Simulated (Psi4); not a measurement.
**C2HN (SMILES C#C[N]): USCAN/jun-cc-pVTZ (sweep point 8)**

Aim: the vertical electron affinity of C2HN at USCAN/jun-cc-pVTZ (sweep point 8), from 2 runs. 

Program for the calculation: Psi4 1.11.

**1. The structure to begin with**

C2HN has 4 atoms, charge 0, and is taken as a triplet. SMILES: `C#C[N]`. Geometry: relaxed at GFN2-xTB.

Bond lengths: C1–C2 1.271 Å, C2–N3 1.198 Å, C1–H4 1.050 Å. Angles: C1–C2–N3 179.4°, C2–C1–H4 178.8°.

**2. A single-point energy at USCAN/jun-cc-pVTZ (sweep point 8)**

File input.in:

```
memory 1600 MB

molecule mol {
  0 3
  C     -0.395460     0.475640    -0.264250
  C      0.356060    -0.419630     0.235850
  N      1.073050    -1.260060     0.699440
  H     -1.033650     1.204050    -0.671050
  units angstrom
  symmetry c1
}

set {
  reference            uks
  puream               true
  scf_type             pk
  dft_radial_points    99
  dft_spherical_points 590
  maxiter              150
}

energy_value, wavefunction = energy("scan/jun-cc-pVTZ", return_wfn=True)
print_variables()
```

Command:

```bash
$ psi4 input.in input.out -n 1
```

input.out:

```text
[...]
  Running in c1 symmetry.
[...]
  Nuclear repulsion =   47.978613917410698
[...]
  Multiplicity = 3
[...]
  Nalpha       = 11
  Nbeta        = 9
[...]
    Number of basis functions: 131
[...]
   @UKS iter   1:  -131.22318769672103   -4.70666e-01   4.60859e-03 ADIIS/DIIS
[...]
   @UKS iter  10:  -131.41567148655810   -5.20013e-08   5.65170e-07 DIIS
[...]
   @S^2 Observed:                2.084793168E+00
[...]
    Orbital Energies [Eh]
    ---------------------
    Alpha Occupied:
       1A    -14.214528     2A    -10.118654     3A    -10.095668
       4A     -0.913179     5A     -0.765445     6A     -0.552029
       7A     -0.387808     8A     -0.387804     9A     -0.377747
      10A     -0.262119    11A     -0.262097
    Alpha Virtual:
      12A      0.007215    13A      0.033616    14A      0.038427
      15A      0.038539    16A      0.064641    17A      0.064684
      18A      0.069388    19A      0.093255    20A      0.093258
      21A      0.107881    22A      0.146964    23A      0.177233
      24A      0.177258    25A      0.179873    26A      0.193349
[...]
  @UKS Final Energy:  -131.41567148655810
   => Energetics <=
    Nuclear Repulsion Energy =             47.9786139174106978
    One-Electron Energy =                -271.1568144845609822
    Two-Electron Energy =                 109.7492785824491079
    DFT Exchange-Correlation Energy =     -17.9867495018569237
    Empirical Dispersion Energy =           0.0000000000000000
    VV10 Nonlocal Energy =                  0.0000000000000000
    Total Energy =                       -131.4156714865580966
[...]
 Multipole Moments:
 ------------------------------------------------------------------------------------
     Multipole            Electronic (a.u.)      Nuclear  (a.u.)        Total (a.u.)
 ------------------------------------------------------------------------------------
 L = 1.  Multiply by 2.5417464519 to convert [e a0] to [Debye]
 Dipole X            :          0.5392745           -1.2958194           -0.7565449
 Dipole Y            :         -0.6286413            1.5099535            0.8813122
 Dipole Z            :          0.3521755           -0.8413917           -0.4892162
 Magnitude           :                                                    1.2603190
[...]
```

Run time: 42 s. Hardware: 1 thread of Intel Xeon Platinum 8488C (Sapphire Rapids), shared host; peak memory 0.91 GiB.

**3. The doublet anion at the same level**

File input.in:

```
memory 1.6 GB

molecule {
  -1 2
  C     -0.395460     0.475640    -0.264250
  C      0.356060    -0.419630     0.235850
  N      1.073050    -1.260060     0.699440
  H     -1.033650     1.204050    -0.671050
  symmetry c1
}

set {
  reference            uks
  puream               true
  scf_type             pk
  dft_radial_points    99
  dft_spherical_points 590
  maxiter              150
}

result, w = energy("scan/jun-cc-pVTZ", return_wfn=True)
```

Command:

```bash
$ psi4 -n 1 input.in input.out
```

input.out:

```text
[...]
  Running in c1 symmetry.
[...]
  Nuclear repulsion =   47.978613917410698
[...]
  Multiplicity = 2
[...]
  Nalpha       = 11
  Nbeta        = 10
[...]
    Number of basis functions: 131
[...]
   @UKS iter   1:  -131.04856877024864   -2.96047e-01   6.54032e-03 ADIIS/DIIS
[...]
   @UKS iter  11:  -131.46031023573576   -1.40595e-07   9.00722e-07 DIIS
[...]
   @S^2 Observed:                7.820586490E-01
[...]
    Orbital Energies [Eh]
    ---------------------
    Alpha Occupied:
       1A    -13.907270     2A     -9.835704     3A     -9.812196
       4A     -0.627386     5A     -0.474249     6A     -0.280530
       7A     -0.121861     8A     -0.109286     9A     -0.102900
      10A      0.010741    11A      0.047993
    Alpha Virtual:
      12A      0.132936    13A      0.169119    14A      0.192005
      15A      0.192017    16A      0.210153    17A      0.211642
      18A      0.214101    19A      0.270803    20A      0.277428
      21A      0.281952    22A      0.285679    23A      0.328426
      24A      0.338534    25A      0.338958    26A      0.357269
[...]
  @UKS Final Energy:  -131.46031023573576
   => Energetics <=
    Nuclear Repulsion Energy =             47.9786139174106978
    One-Electron Energy =                -276.6859477732419919
    Two-Electron Energy =                 115.4602694966139609
    DFT Exchange-Correlation Energy =     -18.2132458765184317
    Empirical Dispersion Energy =           0.0000000000000000
    VV10 Nonlocal Energy =                  0.0000000000000000
    Total Energy =                       -131.4603102357357614
[...]
 Multipole Moments:
 ------------------------------------------------------------------------------------
     Multipole            Electronic (a.u.)      Nuclear  (a.u.)        Total (a.u.)
 ------------------------------------------------------------------------------------
 L = 1.  Multiply by 2.5417464519 to convert [e a0] to [Debye]
 Dipole X            :          0.9403897           -1.2958194           -0.3554297
 Dipole Y            :         -1.1188932            1.5099535            0.3910603
 Dipole Z            :          0.6250017           -0.8413917           -0.2163900
 Magnitude           :                                                    0.5710368
[...]
```

It took 46 s on 1 thread of Intel Xeon Platinum 8488C (Sapphire Rapids), shared host; peak memory 0.91 GiB.

**4. Results**

Level: USCAN/jun-cc-pVTZ (sweep point 8).

| quantity | value |
| --- | --- |
| triplet C2HN: total energy | -131.41567 Eh |
| triplet C2HN: dipole moment | 3.20 D |
| triplet C2HN: HOMO energy (highest over α and β) | -7.13 eV |
| triplet C2HN: LUMO energy (lowest over α and β) | -4.02 eV |
| triplet C2HN: ⟨S²⟩ | 2.085 |
| doublet anion: total energy | -131.46031 Eh |
| doublet anion: HOMO energy (highest over α and β) | 1.62 eV |
| doublet anion: LUMO energy (lowest over α and β) | 2.81 eV |
| doublet anion: ⟨S²⟩ | 0.782 |
| vertical electron affinity (to the doublet anion) | 1.215 eV |

**Reading.** At fixed nuclei the extra electron is bound by 1.21 eV (117 kJ/mol). The HOMO (doublet anion) lies at positive energy, 1.62 eV, as semi-local functionals often give for anions; only total energies tell whether the electron is bound.
